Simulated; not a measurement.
Consider the substitution at a C–C bond: `CCC(C)N` + H–F → `CCC(N)F` + CH₄.

Computed with an electronic-structure code on PBE0-D4/def2-TZVP structures; ΔE is electronic, products minus reactants. CCSD(T)/CBS is the MP2 limit (def2-TZVPP, def2-QZVPP) plus CCSD(T) − MP2 in def2-TZVPP, frozen cores. This one scheme is used for every species. Functionals use def2-TZVPP. Each species was taken in one conformer, which may not be the lowest.

`CCC(C)N`:

```xyz
16

C    -0.405   -1.749    0.847
C     0.356   -0.441    0.723
C    -0.287    0.567   -0.232
C     0.482    1.875   -0.234
N    -0.427    0.106   -1.607
H    -0.451   -2.284   -0.105
H     0.069   -2.418    1.568
H    -1.432   -1.576    1.182
H     1.382   -0.637    0.383
H     0.445    0.022    1.712
H    -1.304    0.768    0.131
H     1.502    1.719   -0.603
H     0.554    2.294    0.772
H    -0.003    2.604   -0.886
H     0.486   -0.101   -1.999
H    -0.968   -0.748   -1.651
```

H–F:

Cartesian coordinates in Å:
```
F 0.410 0.209 0.003
H -0.410 -0.209 -0.003
```

`CCC(N)F`:

Cartesian coordinates in Å:
```
C -1.043 0.783 -1.171
C -0.009 0.689 -0.065
C 0.169 -0.713 0.468
N 1.123 -0.769 1.503
F 0.526 -1.546 -0.620
H -1.141 1.811 -1.526
H -0.768 0.154 -2.019
H -2.026 0.459 -0.819
H -0.284 1.327 0.779
H 0.966 1.039 -0.425
H -0.779 -1.123 0.830
H 1.248 -1.708 1.855
H 2.018 -0.401 1.209
```

CH₄:

```xyz
5

C     0.000    0.000    0.000
H     0.297   -0.335   -0.993
H     0.417   -0.672    0.750
H    -1.087   -0.003    0.074
H     0.372    1.010    0.169
```

CCSD(T)/CBS gives -1.1 kcal/mol.

Question: Another level gave 0.0 kcal/mol. Which?
A. PBE-D4/def2-TZVPP
B. CCSD/def2-TZVPP
C. PBE/def2-TZVPP
D. MP2/def2-TZVPP

Answer: D. MP2/def2-TZVPP 0.0, PBE -6.2, PBE-D4 -4.8, CCSD/def2-TZVPP -2.4 kcal/mol.

Largest T1 diagnostic among the species: 0.010.

In def2-TZVPP, CCSD(T) changes the Hartree–Fock value by +6.1 kcal/mol (the triples alone add +0.4 kcal/mol) and MP2 changes it by +8.1 kcal/mol. From PBE to PBE0 (25 % exact exchange), in def2-TZVPP and without D4, ΔE moves by +1.4 kcal/mol. The D4 term adds +2.2 kcal/mol with B3LYP and +1.2 kcal/mol with PBE0; it sums over pairs of atoms, weighted by their polarisabilities, and B3LYP, whose exchange is more repulsive, gets the larger term.

B3LYP here is the variant with VWN-RPA as its local correlation; programs differ in this.

CCSD(T)/CBS has its own doubt, a few kJ/mol and more with outer-core shells, so smaller differences from it don't rank the levels.

Wall-clock times of runs on species here (2 to 16 atoms): PBE-D4/def2-TZVPP single point (4 runs), 0.2 to 3.7 s each on 2 to 4 threads; PBE0-D4/def2-TZVPP single point (4 runs), 0.15 to 3.7 s each on 2 to 4 threads; PBE0-D4/def2-TZVP vibrational analysis (3 runs), 1.2 s to 4 min each on 2 to 4 threads; PBE0-D4/def2-TZVP relaxation (4 runs), 0.76 to 31 s each on 2 to 4 threads; MP2/def2-QZVPP single point (2 runs), 29 to 35 s each on 4 threads; CCSD(T)/def2-TZVPP single point (4 runs), 0.25 s to 11 min each on 2 to 4 threads. They ran on Arm Neoverse V2 or Intel Xeon Platinum 8375C (where recorded). Some hosts were shared, so the times are rough. The program was a development build.
